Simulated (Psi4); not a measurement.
**BH2F (SMILES BF): MN15/6-311+G(d,p)**

What is the vertical singlet–triplet gap of BH2F at MN15/6-311+G**? 

The results are computed with Psi4 1.11.

4 further runs of the same task are left out: 4 set aside as unsound or not needed. Runs told in other sessions of the task aren't counted.

## (1) The structure to begin with

BH2F has 4 atoms, charge 0, and is taken as a singlet. As SMILES, `BF`. The shape is that of a PBE0-D4/def2-TZVP optimisation.

Bond lengths: B1–F2 1.317 Å, B1–H3 1.197 Å, B1–H4 1.198 Å. Angles: F2–B1–H3 117.8°, F2–B1–H4 117.8°, H3–B1–H4 124.4°.

## (2) The energy at MN15/6-311+G(d,p)

Input file bfh2.inp:

```
memory 1600 MB

molecule {
  B     -0.027300    -0.004000    -0.030800
  F      1.061200    -0.296700     0.649900
  H     -1.012500    -0.649100     0.186200
  H      0.034200     0.889600    -0.825600
  symmetry c1
}

set {
  basis 6-311+G**
  reference rks
  puream true
  scf_type pk
  dft_radial_points 35
  dft_spherical_points 110
}

e, wfn = energy("mn15", return_wfn=True)
print_variables()
```

Launch:

```sh
$ psi4 -n 1 bfh2.inp bfh2.out
```

bfh2.out:

```text
[...]
  Running in c1 symmetry.
[...]
  Nuclear repulsion =   27.175758468175218
[...]
  Multiplicity = 1
[...]
  Nalpha       = 8
  Nbeta        = 8
[...]
    Number of basis functions: 56
[...]
   @RKS iter   1:  -125.79719104155211   -5.57986e-01   6.94115e-03 ADIIS/DIIS
[...]
   @RKS iter   7:  -125.84795493944779   -5.83071e-09   3.38802e-07 DIIS
[...]
    Orbital Energies [Eh]
    ---------------------
    Doubly Occupied:
       1A    -24.284034     2A     -6.758954     3A     -1.264910
       4A     -0.625217     5A     -0.543326     6A     -0.527571
       7A     -0.497513     8A     -0.372684
[...]
  @RKS Final Energy:  -125.84795493944779
   => Energetics <=
    Nuclear Repulsion Energy =             27.1757584681752178
    One-Electron Energy =                -227.2287473375996569
    Two-Electron Energy =                  82.9267033966268343
    DFT Exchange-Correlation Energy =      -8.7216694666501766
    Empirical Dispersion Energy =           0.0000000000000000
    VV10 Nonlocal Energy =                  0.0000000000000000
    Total Energy =                       -125.8479549394477885
[...]
 Multipole Moments:
 ------------------------------------------------------------------------------------
     Multipole            Electronic (a.u.)      Nuclear  (a.u.)        Total (a.u.)
 ------------------------------------------------------------------------------------
 L = 1.  Multiply by 2.5417464519 to convert [e a0] to [Debye]
 Dipole X            :          1.6243996           -1.8791707           -0.2547711
 Dipole Y            :         -0.4369840            0.5054210            0.0684370
 Dipole Z            :          1.0160579           -1.1752995           -0.1592416
 Magnitude           :                                                    0.3081392
[...]
```

Wall time 2.5 s (1 thread of Intel Xeon Platinum 8259CL at 2.50GHz (Skylake/Cascade Lake), shared host); peak memory 0.27 GiB.

## (3) The triplet, same level

Input file job.in:

```
memory 1600 MB

molecule m {
  0 3
  B     -0.027300    -0.004000    -0.030800
  F      1.061200    -0.296700     0.649900
  H     -1.012500    -0.649100     0.186200
  H      0.034200     0.889600    -0.825600
  units angstrom
  symmetry c1
}

set globals {
  basis 6-311+G**
  reference uks
  puream true
  scf_type pk
  dft_radial_points 35
  dft_spherical_points 110
  maxiter 100
}

result, w = energy('mn15', return_wfn=True)
```

Launch:

```sh
$ psi4 -n 1 job.in job.out
```

job.out:

```text
[...]
  Running in c1 symmetry.
[...]
  Nuclear repulsion =   27.175758468175218
[...]
  Multiplicity = 3
[...]
  Nalpha       = 9
  Nbeta        = 7
[...]
    Number of basis functions: 56
[...]
   @UKS iter   1:  -125.59080909440590   -3.51604e-01   6.14372e-03 ADIIS/DIIS
[...]
   @UKS iter   8:  -125.64059524707295   -1.89104e-08   5.00463e-07 DIIS
[...]
   @S^2 Observed:                2.002445749E+00
[...]
    Orbital Energies [Eh]
    ---------------------
    Alpha Occupied:
       1A    -24.315866     2A     -6.740148     3A     -1.288063
       4A     -0.653306     5A     -0.584652     6A     -0.554726
       7A     -0.548508     8A     -0.436916     9A     -0.174633
    Alpha Virtual:
      10A      0.043423    11A      0.060185    12A      0.070685
      13A      0.080012    14A      0.123798    15A      0.181835
      16A      0.195364    17A      0.298839    18A      0.307172
      19A      0.317858    20A      0.352501    21A      0.383458
      22A      0.405828    23A      0.461251    24A      0.503572
      25A      0.526252    26A      0.550100    27A      0.696513
[...]
  @UKS Final Energy:  -125.64059524707295
   => Energetics <=
    Nuclear Repulsion Energy =             27.1757584681752178
    One-Electron Energy =                -226.8062321408065714
    Two-Electron Energy =                  82.6697722684253193
    DFT Exchange-Correlation Energy =      -8.6798938428669192
    Empirical Dispersion Energy =           0.0000000000000000
    VV10 Nonlocal Energy =                  0.0000000000000000
    Total Energy =                       -125.6405952470729517
  UHF NO Occupations:
  HONO-2 :    7  A 1.9994463
  HONO-1 :    8  A 1.0000000
[...]
 Multipole Moments:
 ------------------------------------------------------------------------------------
     Multipole            Electronic (a.u.)      Nuclear  (a.u.)        Total (a.u.)
 ------------------------------------------------------------------------------------
 L = 1.  Multiply by 2.5417464519 to convert [e a0] to [Debye]
 Dipole X            :          1.6005707           -1.8791707           -0.2786000
 Dipole Y            :         -0.4304022            0.5054210            0.0750188
 Dipole Z            :          1.0009459           -1.1752995           -0.1743536
 Magnitude           :                                                    0.3371126
[...]
```

Run time: 3 s. Hardware: 1 thread of Intel Xeon Platinum 8259CL at 2.50GHz (Skylake/Cascade Lake), shared host; peak memory 0.27 GiB.

## (4) Summary of results

At MN15/6-311+G**:

| quantity | value |
| --- | --- |
| singlet: total energy | -125.84795 Eh |
| singlet: dipole moment | 0.78 D |
| singlet: HOMO energy | -10.14 eV |
| singlet: LUMO energy | -0.74 eV |
| singlet: HOMO–LUMO gap | 9.40 eV |
| triplet: total energy | -125.64060 Eh |
| triplet: dipole moment | 0.86 D |
| triplet: HOMO energy (highest over α and β) | -4.75 eV |
| triplet: ⟨S²⟩ | 2.002 |
| vertical energy of the triplet above the singlet | 5.643 eV |

What this shows: At this shape the triplet lies 5.64 eV (544 kJ/mol) above the singlet.
